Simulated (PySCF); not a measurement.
## Unknown compound

The spectra below were simulated for a compound C₄H₉NO.

1H NMR (400 MHz, computed): δ 4.92 (br, 1H), 4.49 (br, 1H), 2.07 (sept, 1H), 1.12 (d, 6H).

13C{1H} NMR (computed): δ 181.9 (C), 40.5 (CH), 22.5 (CH3).

Theory: PBE0-D3(BJ)/def2-TZVP structure, shieldings: GIAO B97-2/pcSseg-2, in PySCF 2.14.0 with density-fitted response routines (rapidly exchanging positions averaged, relativity neglected, isolated molecule, single conformer).

Referencing at the same level of theory: 1H (31.64 ppm), 13C (185.38 ppm) vs TMS.

Which of these isomers gave the spectra?
A. C1COCCN1
B. CCCC(N)=O
C. CC(C)C(N)=O
D. CCC(=O)NC

Answers

C. 

Rings plus π bonds: 1 (no ring in the answer). 3 carbon signals for 4 carbons: some carbons are equivalent by symmetry or fast rotation. Carbon types of the structure: 1 × C, 1 × CH, 2 × CH3, leaving 2 H on heteroatoms. δC 181.9: amide carbonyl carbon; lone-pair donation from the attached heteroatom keeps it upfield of a ketone carbonyl. δC 40.5: sp3 CH α to a carbonyl; α to the electron-withdrawing carbonyl group. δC 22.5: methyl carbon; aliphatic region, no heteroatom directly attached. δH 4.92, 4.49: hydrogen on an amide-type nitrogen; exchangeable, gas-phase position. δH 2.07: hydrogen on an sp3 CH α to a carbonyl; α to C=O.

The others: CCCC(N)=O would give 4 carbon signals, not 3; CCC(=O)NC would give 4 carbon signals, not 3; C1COCCN1 would give 2 carbon signals, not 3.

Exchangeable OH/NH protons stand at their gas-phase positions; hydrogen bonding in a real sample shifts them, mostly to higher δ. The two substituents on the amide-type nitrogen aren't averaged: C–N rotation is slow on the NMR time scale. Shifts are as computed. Against solution values, carbons near 30 ppm lie about +3 ppm off and those near 130 ppm about +7 ppm. Of 1211 compounds with measured shifts, 218 miss one by over three times the rms of a fit or turn the order of signals round; such compounds aren't used in these exercises. The C=O carbon of an acid or of an amide with N–H lies up to 10 ppm further downfield in solution, through hydrogen bonding that the calculation lacks. No couplings were computed; multiplicities are counted from neighbouring protons, with m where these are inequivalent, close in shift, in a saturated or five-membered ring or joined by F or P, and br s for small geminal =CH2 splittings.

Timing: 4 timed runs behind this (B97-2/pcSseg-2 NMR shielding; inputs of 15 atoms) needed 47 to 49 s of wall time each, on one thread of Arm Neoverse V1. The hosts were shared, so the times are rough.
